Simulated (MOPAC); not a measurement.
**CH2S (SMILES C=S) at MNDOD**

What is the vertical ionisation energy of CH2S at MNDOD? 

The results are computed with MOPAC 23.2.5.

### Step 1. Starting point

CH2S has 4 atoms, charge 0, and is taken as a singlet. SMILES: `C=S`. The shape was relaxed beforehand at MNDOD.

Bond lengths: C1–S2 1.606 Å, C1–H3 1.097 Å, C1–H4 1.097 Å. Angles: S2–C1–H3 123.4°, S2–C1–H4 123.4°, H3–C1–H4 113.1°.

### Step 2. Vibrational wavenumbers at MNDOD

run.mop reads:

```
MNDOD FORCE THERMO(200,600,200) SINGLET AUX(PRECISION=6) T=10M THREADS=1
MNDOD frequencies

C     -0.091250 1    -0.029097 1    -0.044293 1
S      1.320985 1     0.458721 1     0.545558 1
H     -0.988059 1    -0.168545 1     0.572020 1
H     -0.257391 1    -0.256912 1    -1.104504 1
```

Run with:

```sh
mopac run.mop
```

run.out, shortened:

```text
MOPAC v23.2.5
MNDOD CALCULATION RESULTS
[...]
           Empirical Formula: C H2 S  =     4 atoms
      MOLECULAR POINT GROUP   :   C2v
[...]
 DIPOLE           X         Y         Z       TOTAL
 POINT-CHG.    -0.679    -0.000     0.000     0.679
 HYBRID        -0.944     0.000     0.000     0.944
 SUM           -1.623    -0.000     0.000     1.623
          GRADIENT NORM =   0.01777
[...]
          ZERO POINT ENERGY      16.425 KCAL/MOL
[...]
 FREQUENCY           996.32         C 1 -- H 3         +43.9% ( 88.8%)      9.5%
[...]
 FREQUENCY          1096.58         C 1 -- H 4         +46.3% ( 61.9%)      0.0%
[...]
 FREQUENCY          1241.63         C 1 -- S 2         +49.3% ( 98.8%)    100.0%
[...]
 FREQUENCY          1472.95         C 1 -- H 3         +41.8% ( 66.8%)      3.6%
[...]
 FREQUENCY          3325.79         C 1 -- H 4         +49.5% ( 72.1%)     97.7%
[...]
 FREQUENCY          3356.86         C 1 -- H 3         +49.7% ( 69.6%)     96.5%
[...]
   TEMP. (K)   PARTITION FUNCTION   H.O.F.    ENTHALPY  HEAT CAPACITY ENTROPY
                                   KCAL/MOL   CAL/MOLE    CAL/K/MOL  CAL/K/MOL
 298.00  VIB.     0.1017D+01                    51.5416     0.9245     0.2058
         ROT.     0.1461D+04                   888.3052     2.9809    17.4612
         INT.     0.1485D+04                   939.8468     3.9054    17.6670
         TRA.     0.3025D+27                  1480.5087     4.9681    37.4067
         TOT.                       34.253    2420.3555     8.8736    55.0737
 200.00  VIB.     0.1001D+01                     3.9520     0.1519     0.0224
         ROT.     0.8030D+03                   596.1780     2.9809    16.2725
[...]
           FORCE CONSTANT IN CARTESIAN COORDINATES (Millidynes/A)
    ATOM   CHEMICAL       X               Y               Z
   NUMBER   SYMBOL  FORCE CONSTANT  FORCE CONSTANT  FORCE CONSTANT
      1       C       11.855800        8.566515        2.041830
      2       S        8.964434        0.447353        0.157365
      3       H        2.504350        4.516729        0.273992
      4       H        2.504359        4.516720        0.273992
[...]
 * JOB ENDED NORMALLY *
[...]
```

Wall time 0.06 s (1 thread of Arm Neoverse N1, shared host).

### Step 3. The doublet cation: the energy at MNDOD

input.mop reads:

```
MNDOD UHF 1SCF CHARGE=1 DISP AUX(PRECISION=6) THREADS=1
job CH2S

C     -0.091250 +1    -0.029097 +1    -0.044293 +1
S      1.320985 +1     0.458721 +1     0.545558 +1
H     -0.988059 +1    -0.168545 +1     0.572020 +1
H     -0.257391 +1    -0.256912 +1    -1.104504 +1
```

Run with:

```sh
mopac input.mop
```

input.out, shortened:

```text
MOPAC v23.2.5
MNDOD CALCULATION RESULTS
[...]
           Empirical Formula: C H2 S  =     4 atoms
      MOLECULAR POINT GROUP   :   C2v
[...]
     SCF FIELD WAS ACHIEVED
[...]
                              SUM =        231.13074 KCAL/MOL = FINAL HEAT OF FORMATION
          TOTAL ENERGY            =       -334.77757 EV
          ELECTRONIC ENERGY       =       -671.80218 EV
          CORE-CORE REPULSION     =        337.02461 EV
          COSMO AREA              =         77.69 SQUARE ANGSTROMS
          COSMO VOLUME            =         60.80 CUBIC ANGSTROMS
          IONIZATION POTENTIAL    =         16.811920 EV
          ALPHA SOMO LUMO (EV)    =        -16.812 -7.006
          BETA  SOMO LUMO (EV)    =        -17.659 -8.294
          NO. OF ALPHA ELECTRONS  =          6
          NO. OF BETA  ELECTRONS  =          5
          MOLECULAR WEIGHT        =         46.0868         POINT GROUP:  C2v
[...]
                             CARTESIAN COORDINATES
   1    C       -0.091250000    -0.029097000    -0.044293000
   2    S        1.320985000     0.458721000     0.545558000
   3    H       -0.988059000    -0.168545000     0.572020000
   4    H       -0.257391000    -0.256912000    -1.104504000
           Empirical Formula: C H2 S  =     4 atoms
      MOLECULAR POINT GROUP   :   C2v
[...]
              NET ATOMIC CHARGES AND DIPOLE CONTRIBUTIONS
  ATOM NO.   TYPE          CHARGE      No. of ELECS.   s-Pop       p-Pop       d-Pop
    1          C          -0.235357        4.2354     1.32288     2.91248
    2          S           0.895018        5.1050     1.82438     3.22764     0.05297
    3          H           0.170165        0.8298     0.82983
    4          H           0.170175        0.8298     0.82983
 DIPOLE           X         Y         Z       TOTAL
 POINT-CHG.     0.595     0.206     0.249     0.677
 HYBRID        -0.951    -0.328    -0.397     1.081
 SUM           -0.355    -0.123    -0.148     0.404
[...]
                    (S**2)  =    0.904164
[...]
 * JOB ENDED NORMALLY *
[...]
```

It took 0.04 s on 1 thread of Arm Neoverse N1, shared host.

### Step 4. What came out

Level: MNDOD.

```
                                          quantity           value
                   run 2, MNDOD: heat of formation   34.3 kcal/mol
          run 2, MNDOD: lowest harmonic wavenumber        996 cm⁻¹
         run 2, MNDOD: highest harmonic wavenumber       3357 cm⁻¹
                   run 2, MNDOD: zero-point energy     68.7 kJ/mol
                      doublet cation: total energy    -12.30285 Eh
        doublet cation: HOMO energy (over α and β)       -16.81 eV
        doublet cation: LUMO energy (over α and β)        -8.29 eV
                 doublet cation: heat of formation  231.1 kcal/mol
                              doublet cation: ⟨S²⟩           0.904
vertical ionisation energy (to the doublet cation)        8.537 eV
```

What this shows: Removing an electron at fixed nuclei costs 8.54 eV (197 kcal/mol). All 6 modes (run 2, MNDOD) are real, so the shape is a minimum at this level. ⟨S²⟩ (doublet cation) is 0.90 where a pure doublet has 0.75: the reference is spin-contaminated.
